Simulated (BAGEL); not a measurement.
**CHN3S (SMILES c1nnsn1) at HF/3-21G (density fitting with qzvpp-jkfit)**

What is the energy change on altering one bond length of CHN3S at HF/3-21G (density fitting with qzvpp-jkfit)? 

Program for the calculation: BAGEL 1.2.2.

5 further runs of the same task are left out: 5 that didn't finish. Runs told in other sessions of the task aren't counted.

## (1) The structure to begin with

The species is CHN3S (6 atoms), meant as a singlet with charge 0. As SMILES, `c1nnsn1`. The shape is that of a GFN2-xTB optimisation.

Bond lengths: C1–N2 1.337 Å, N2–N3 1.266 Å, N3–S4 1.646 Å, C1–N5 1.316 Å, S4–N5 1.613 Å, C1–H6 1.072 Å. Angles: C1–N2–N3 111.9°, N2–C1–N5 115.8°, N2–N3–S4 110.8°, N3–S4–N5 93.9°, C1–N5–S4 107.6°, N2–C1–H6 122.1°, N5–C1–H6 122.2°.

## (2) The energy at HF/3-21G (density fitting with qzvpp-jkfit)

Input file input.json:

```json
{ "bagel": [

{
  "title": "molecule",
  "basis": "3-21g",
  "df_basis": "qzvpp-jkfit",
  "angstrom": true,
  "geometry": [
    { "atom": "C", "xyz": [    0.209930,    0.653060,    0.327450 ] },
    { "atom": "N", "xyz": [    0.244250,   -0.544480,    0.920330 ] },
    { "atom": "N", "xyz": [   -0.158640,   -1.465240,    0.150540 ] },
    { "atom": "S", "xyz": [   -0.586360,   -0.855150,   -1.317140 ] },
    { "atom": "N", "xyz": [   -0.225160,    0.664000,   -0.914040 ] },
    { "atom": "H", "xyz": [    0.515990,    1.547810,    0.832850 ] }
  ]
},
{
  "title": "hf"
},
{
  "title": "print",
  "file": "orbitals.molden",
  "orbitals": true
}

]}
```

On the command line:

```
$ BAGEL_NUM_THREADS=1 BAGEL input.json > input.out
```

Log:

```text
* using 1 threads per process

  ===============================================================
  ===============================================================

  *** Geometry ***

  { "atom" : "C", "xyz" : [      0.396710,      1.234105,      0.618791 ] },
  { "atom" : "N", "xyz" : [      0.461566,     -1.028918,      1.739172 ] },
  { "atom" : "N", "xyz" : [     -0.299786,     -2.768902,      0.284479 ] },
  { "atom" : "S", "xyz" : [     -1.108060,     -1.615999,     -2.489034 ] },
  { "atom" : "N", "xyz" : [     -0.425491,      1.254778,     -1.727285 ] },
  { "atom" : "H", "xyz" : [      0.975080,      2.924937,      1.573858 ] },

  Number of auxiliary basis functions:      452

  Since a DF basis is specified, we compute 2- and 3-index integrals:
    o Being stored without compression. Storage requirement is 0.009 GB

  Number of basis functions:       51
  Number of electrons      :       44

    * METHOD: MOLECULE                             0.15

  *** RHF ***

  === Nuclear Repulsion ===
   215.7030813072

      * DIIS with orbital gradients will be used.

  === RHF iteration (3-21g) ===
      0       -595.98207943          0.01711476           0.03
      1       -596.05289343          0.01021874           0.03
      2       -596.07913513          0.00204318           0.03
      3       -596.08185897          0.00109782           0.03
      4       -596.08239955          0.00045726           0.03
      5       -596.08265892          0.00013235           0.03
      6       -596.08267818          0.00004104           0.03
      7       -596.08267930          0.00001657           0.03
      8       -596.08267943          0.00000621           0.03
      9       -596.08267945          0.00000267           0.03
     10       -596.08267945          0.00000109           0.03
     11       -596.08267945          0.00000053           0.03
     12       -596.08267945          0.00000019           0.03
     13       -596.08267945          0.00000009           0.03
     14       -596.08267945          0.00000005           0.03
     15       -596.08267945          0.00000003           0.03
     16       -596.08267945          0.00000001           0.03
     17       -596.08267945          0.00000001           0.03
    * SCF iteration converged.

    * Permanent dipole moment:
           (    0.057956,    -0.429027,     0.341477) a.u.

    * METHOD: HF                                   0.66

    * METHOD: PRINT                                0.01

  ===============================================================
```

Run time: 0.95 s. Hardware: 1 thread of Arm Neoverse V1, shared host.

## (3) The distorted shape, same level

Input file input.json:

```json
{ "bagel": [

{
  "title": "molecule",
  "basis": "3-21g",
  "df_basis": "qzvpp-jkfit",
  "angstrom": true,
  "geometry": [
    { "atom": "C", "xyz": [   -0.157340,   -0.420633,   -0.279026 ] },
    { "atom": "N", "xyz": [   -0.123020,   -1.618173,    0.313854 ] },
    { "atom": "N", "xyz": [   -0.525910,   -2.538933,   -0.455936 ] },
    { "atom": "S", "xyz": [   -0.953630,   -1.928843,   -1.923616 ] },
    { "atom": "N", "xyz": [   -0.592430,   -0.409693,   -1.520516 ] },
    { "atom": "H", "xyz": [    0.515990,    1.547810,    0.832850 ] }
  ]
},
{
  "title": "hf"
},
{
  "title": "print",
  "file": "orbitals.molden",
  "orbitals": true
}

]}
```

On the command line:

```
$ BAGEL_NUM_THREADS=1 BAGEL input.json > input.out
```

Log:

```text
* using 1 threads per process

  ===============================================================
  ===============================================================

  *** Geometry ***

  { "atom" : "C", "xyz" : [     -0.297330,     -0.794881,     -0.527283 ] },
  { "atom" : "N", "xyz" : [     -0.232474,     -3.057904,      0.593098 ] },
  { "atom" : "N", "xyz" : [     -0.993826,     -4.797888,     -0.861594 ] },
  { "atom" : "S", "xyz" : [     -1.802100,     -3.644985,     -3.635107 ] },
  { "atom" : "N", "xyz" : [     -1.119530,     -0.774208,     -2.873359 ] },
  { "atom" : "H", "xyz" : [      0.975080,      2.924937,      1.573858 ] },

  Number of auxiliary basis functions:      452

  Since a DF basis is specified, we compute 2- and 3-index integrals:
    o Being stored without compression. Storage requirement is 0.009 GB

  Number of basis functions:       51
  Number of electrons      :       44

    * METHOD: MOLECULE                             0.15

  *** RHF ***

  === Nuclear Repulsion ===
   211.8297430804

      * DIIS with orbital gradients will be used.

  === RHF iteration (3-21g) ===
      0       -595.72856692          0.01756618           0.03
      1       -595.80848224          0.01089472           0.03
      2       -595.83874896          0.00248850           0.03
      3       -595.84264105          0.00156240           0.03
      4       -595.84358486          0.00050077           0.03
      5       -595.84387042          0.00016174           0.03
      6       -595.84389743          0.00007120           0.03
      7       -595.84390012          0.00002633           0.03
      8       -595.84390061          0.00000813           0.03
      9       -595.84390064          0.00000486           0.03
     10       -595.84390066          0.00000197           0.03
     11       -595.84390066          0.00000090           0.03
     12       -595.84390066          0.00000028           0.03
     13       -595.84390066          0.00000016           0.03
     14       -595.84390066          0.00000007           0.03
     15       -595.84390066          0.00000003           0.03
     16       -595.84390066          0.00000002           0.03
     17       -595.84390066          0.00000001           0.03
    * SCF iteration converged.

    * Permanent dipole moment:
           (    0.032270,    -0.485841,     0.290884) a.u.

    * METHOD: HF                                   0.68

    * METHOD: PRINT                                0.01

  ===============================================================
```

Run time: 0.97 s. Hardware: 1 thread of Arm Neoverse V1, shared host.

## (4) Outcome

At HF/3-21G (density fitting with qzvpp-jkfit):

```
                                                         quantity          value
                                        first shape: total energy  -596.08268 Eh
                                       first shape: dipole moment         1.40 D
                                         first shape: HOMO energy      -11.69 eV
                                         first shape: LUMO energy        1.53 eV
                                       first shape: HOMO–LUMO gap       13.21 eV
                                    distorted shape: total energy  -595.84390 Eh
                                   distorted shape: dipole moment         1.44 D
                                     distorted shape: HOMO energy      -10.77 eV
                                     distorted shape: LUMO energy       -1.12 eV
                                   distorted shape: HOMO–LUMO gap        9.64 eV
energy change with the C1–H6 bond stretched from 1.072 to 2.359 Å       6.498 eV
```

**Reading.** One bond (distorted shape) is far stretched, which a spin-restricted single reference describes badly; a broken-symmetry solution may lie lower. With the C1–H6 bond stretched from 1.072 to 2.359 Å the energy rises by 6.50 eV (627 kJ/mol). The first shape isn't relaxed at this level, so the change isn't measured from a minimum. A restricted reference can't describe the breaking bond well at this length.
